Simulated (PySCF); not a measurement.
# CH2S− (SMILES [CH2][S-]): levels of theory compared

We compute a comparison of 6 runs (UB2PLYP/STO-6G, USVWN5/STO-6G, UCCSDT/STO-6G, UCISD/STO-6G, ROCCSD(T)/STO-6G, UCCSD(T)/STO-6G) of CH2S−. The job is set up through a Python script.

The calculation is run with PySCF 2.14.0.

11 further runs of the same task are left out: 2 that didn't finish, 9 set aside as unsound or not needed.

## (1) Starting point

The species is CH2S− (4 atoms), meant as a doublet with charge -1. SMILES: `[CH2][S-]`. The C1–H4 distance was set to 1.306 Å, away from the relaxed value.

Bond lengths: C1–S2 1.701 Å, C1–H3 1.088 Å. Angles: S2–C1–H3 117.7°. A long bond or contact: C1–H4 1.306 Å.

## (2) The energy at UB2PLYP/STO-6G (run 1)

calc.py

```python
from pyscf import gto, dft, mp

mol = gto.M(
    atom='''
C     -0.053523    -0.372960     0.377872
S     -0.945549     2.365253     1.807544
H     -1.483951    -1.829240     0.125291
H      1.637523    -0.233022    -1.414517
''',
    verbose=3,
    charge=-1,
    basis='sto-6g',
    max_memory=1860,
    unit='bohr',
    spin=1,
)

myscf = dft.UKS(mol, xc='0.53*HF + 0.47*B88, 0.73*LYP')
myscf.grids.level = 5
myscf.conv_tol = 1e-10
myscf.kernel()
if not myscf.converged:
    myscf = myscf.newton().run(myscf.mo_coeff, myscf.mo_occ)

pt = mp.MP2(myscf, frozen=6).run()
e_tot = myscf.e_tot + 0.27 * pt.e_corr
print('PT2 part  %.8f' % (0.27 * pt.e_corr))
print('Final energy', e_tot)
```

Run with:

```sh
$ OMP_NUM_THREADS=1 python calc.py
```

What it wrote:

```text
WARN: HOMO -0.0484724442254854 >= LUMO -0.0484724442254856

converged SCF energy = -435.483726173207  <S^2> = 0.75307046  2S+1 = 2.0030681
E(UMP2) = -435.575442257207  E_corr = -0.0917160839998726
E(SCS-UMP2) = -435.579072888384  E_corr = -0.095346715176919
PT2 part  -0.02476334
Final energy -435.5084895158873
```

It took 4.2 s on 1 thread of Arm Neoverse V1, shared host; peak memory 0.2 GiB.

## (3) The energy at USVWN5/STO-6G (run 2)

input.py

```python
from pyscf import gto, dft

mol = gto.M(
    atom='''
C   -0.028323  -0.197362   0.199961
S   -0.500363   1.251638   0.956511
H   -0.785273  -0.967992   0.066301
H    0.866540  -0.123310  -0.748530
''',
    verbose=3,
    basis='sto-6g',
    charge=-1,
    max_memory=1860,
    spin=1,
)

mf = dft.UKS(mol, xc='svwn')
mf.conv_tol = 1e-10
mf.grids.level = 5
mf.kernel()
if not mf.converged:
    mf = mf.newton().run(mf.mo_coeff, mf.mo_occ)

etot = mf.e_tot
print('Final energy', etot)
```

Run with:

```sh
$ OMP_NUM_THREADS=1 python input.py
```

What it wrote:

```text
converged SCF energy = -433.950793032708  <S^2> = 0.7508929  2S+1 = 2.0008927
Final energy -433.9507930327082
```

Run time: 2.4 s. Hardware: 1 thread of Arm Neoverse V1, shared host; peak memory 0.14 GiB.

Runs 3 to 5 aren't shown in full; the table further down has their settings and results.

## (4) A single-point energy at UCCSD(T)/STO-6G (run 6)

job.py

```python
from pyscf import gto, cc

mol = gto.M(
    atom='C -0.028323 -0.197362 0.199961; S -0.500363 1.251638 0.956511; H -0.785273 -0.967992 0.066301; H 0.866540 -0.123310 -0.748530',
    basis='sto-6g',
    charge=-1,
    verbose=3,
    max_memory=1860,
    spin=1,
)

mf = mol.UHF()
mf.conv_tol = 1e-10
mf.kernel()
if not mf.converged:
    mf = mf.newton().run(mf.mo_coeff, mf.mo_occ)

mycc = cc.CCSD(mf, frozen=6)
mycc.kernel()
e_t = mycc.ccsd_t()
etot = mycc.e_tot + e_t
print('E = %.10f Eh' % etot)
```

Run with:

```sh
$ OMP_NUM_THREADS=1 python job.py
```

What it wrote:

```text
converged SCF energy = -434.833742770865  <S^2> = 0.76128527  2S+1 = 2.0112536
E(UCCSD) = -434.9241899473355  E_corr = -0.09044717647057395
UCCSD(T) correction = -0.00107107500938996
E = -434.9252610223 Eh
```

Run time: 1.1 s. Hardware: 1 thread of Arm Neoverse V1, shared host; peak memory 0.12 GiB.

## (5) All runs side by side

```tsv
run	level	frozen core orbitals	integration grid	energy (Eh)	HOMO energy (eV)	LUMO energy (eV)	⟨S²⟩	wall time
1	UB2PLYP/STO-6G	6	5	-435.508490	6.24	13.51	0.753	4.2 s
2	USVWN5/STO-6G	–	5	-433.950793	9.50	10.71	0.751	2.4 s
3	UCCSDT/STO-6G	6	–	-434.925644	4.14	16.80	0.761	1.4 s
4	UCISD/STO-6G	6	–	-434.920735	4.14	16.80	0.761	0.99 s
5	ROCCSD(T)/STO-6G	6	–	-434.925262	–	–	0.750	1 s
6	UCCSD(T)/STO-6G	6	–	-434.925261	4.14	16.80	0.761	1.1 s
```

## (6) Outcome

```
                                                         quantity          value
                                              run 6: total energy  -434.92526 Eh
run 6: HOMO energy (Hartree–Fock orbitals) (highest over α and β)        4.14 eV
 run 6: LUMO energy (Hartree–Fock orbitals) (lowest over α and β)       16.80 eV
               run 6: correlation energy (6 core orbitals frozen)      -91.5 mEh
                                            run 6: (T) correction      -1.07 mEh
                         run 6: ⟨S²⟩ of the reference determinant          0.761
                                             run 6: T1 diagnostic          0.021
```

**Reading.** Totals of different functionals can't be ranked against each other. In runs 1, 2, 3, 4, 5, 6 the HOMO lies above zero, so the outermost electron may be held by the basis alone. In runs 1, 2, 3, 4, 5, 6 the basis is minimal, so the values are rough. All runs together took 11 s, the longest 4.2 s.
